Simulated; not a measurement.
in.yaml

```yaml
crystal:
  periodic: [false, false, false]
  atoms:
    - {symbol: C, position_ang: [0.000000, 0.000000, -1.432467]}
    - {symbol: N, position_ang: [0.000000, 0.000000, -0.257167]}
    - {symbol: Ga, position_ang: [0.000000, 0.000000, 1.689633]}
basis:
  gaussian: {orbitals: cc-pVDZ}
total_charge: 1
magnetization: {spin_polarized: false, initial_magnetization: 1}
correlation: {method: bccd_t, electrons: outside_noble_gas}
```

```sh
$ dft run in.yaml --threads 1 --pin off --events-out ev --progress --plain --max-ram 4096MiB --backend cpu
```

Log:

```
595 factors; integrals over basis functions are off by at most 9.6e-4 eV
mean field evaluation 1: about -54830.2588 eV, gradient 4.8e1 eV
mean field evaluation 2: about -54830.2637 eV, gradient 4.8e1 eV
mean field evaluation 4: about -54836.1755 eV, gradient 4.4e0 eV
mean field evaluation 8: about -54836.4847 eV, gradient 2.0e-1 eV
mean field evaluation 16: about -54836.1696 eV, gradient 4.4e0 eV
mean field evaluation 32: about -54835.0090 eV, gradient 8.7e-2 eV
mean field evaluation 64: about -54835.6284 eV, gradient 6.9e0 eV
mean field evaluation 96: about -54835.0088 eV, gradient 5.3e-3 eV
mean field evaluation 128: about -54830.8046 eV, gradient 1.1e-3 eV
mean field evaluation 160: about -54835.0087 eV, gradient 6.9e-2 eV
mean field evaluation 192: about -54828.1620 eV, gradient 1.5e-3 eV
mean field -54836.48465886 eV, -2015.2036417089 hartree, gradient 1.8e-6 eV, S^2 0.750000; 8 other end points of the search recorded, 0 dependent functions left out
mean field evaluation 224: about -54836.4101 eV, gradient 3.4e-2 eV
mean field evaluation 256: about -54835.8310 eV, gradient 4.7e0 eV
determinant -54836.48465886 eV, -2015.2036417089 hartree, with singles and doubles -54844.66240422 eV, -2015.5041683079 hartree
determinant -54835.99371257 eV, -2015.1855997654 hartree, with singles and doubles -54844.71345562 eV, -2015.5060444120 hartree
determinant -54835.75295414 eV, -2015.1767520563 hartree, with singles and doubles -54844.78877311 eV, -2015.5088122786 hartree
determinant -54835.00878170 eV, -2015.1494042235 hartree, with singles and doubles -54842.62627304 eV, -2015.4293418669 hartree
determinant -54836.48465886 eV, -2015.2036417089 hartree, with singles and doubles -54844.71753330 eV, -2015.5061942642 hartree
determinant -54835.99371257 eV, -2015.1855997654 hartree, with singles and doubles -54844.79861031 eV, -2015.5091737891 hartree
determinant -54835.75295414 eV, -2015.1767520563 hartree, with singles and doubles -54844.78592362 eV, -2015.5087075618 hartree
16 core orbitals not correlated, not the lowest: weight in the atoms' cores, before any rotation towards them, 0.499 or more for the frozen orbitals, at most 0.496 for the correlated occupied ones
reference -54835.75295414 eV, -2015.1767520563 hartree; 6, 5 occupied and 33, 34 virtual orbitals, 595 factors
second order -8.77230515 eV of doubles, -0.12977830 eV of singles
cycle   1  -9.02295980 eV  change    1.0e-2 eV  update   3.1e-2
cycle   2  -9.01199057 eV  change    1.1e-2 eV  update   8.4e-3
cycle   3  -9.00561358 eV  change    6.4e-3 eV  update   4.7e-3
cycle   4  -9.00182187 eV  change    3.8e-3 eV  update   3.2e-3
cycle   5  -9.00109730 eV  change    7.2e-4 eV  update   2.6e-3
cycle   6  -8.99912004 eV  change    2.0e-3 eV  update   2.1e-3
cycle   7  -8.99671166 eV  change    2.4e-3 eV  update   1.4e-3
cycle   8  -8.99520435 eV  change    1.5e-3 eV  update   6.7e-4
cycle   9  -8.99529517 eV  change   -9.1e-5 eV  update   2.7e-4
cycle  10  -8.99505480 eV  change    2.4e-4 eV  update   1.2e-4
cycle  11  -8.99502437 eV  change    3.0e-5 eV  update   6.4e-5
cycle  12  -8.99503950 eV  change   -1.5e-5 eV  update   2.9e-5
cycle  13  -8.99503030 eV  change    9.2e-6 eV  update   9.3e-6
cycle  14  -8.99503676 eV  change   -6.5e-6 eV  update   3.3e-6
cycle  15  -8.99503836 eV  change   -1.6e-6 eV  update   1.2e-6
perturbative correction -0.54558308 eV, -0.0200498085 hartree
WARN: these amplitudes may be one of several solutions (largest doubles amplitude 0.07, level shift 6.41 eV)
Total energy: -54845.29357558 eV, -2015.5273634275 hartree
```

Ran on 1 thread of AMD EPYC 7R13, shared host: 10 s wall, 0.2 GiB peak host memory.
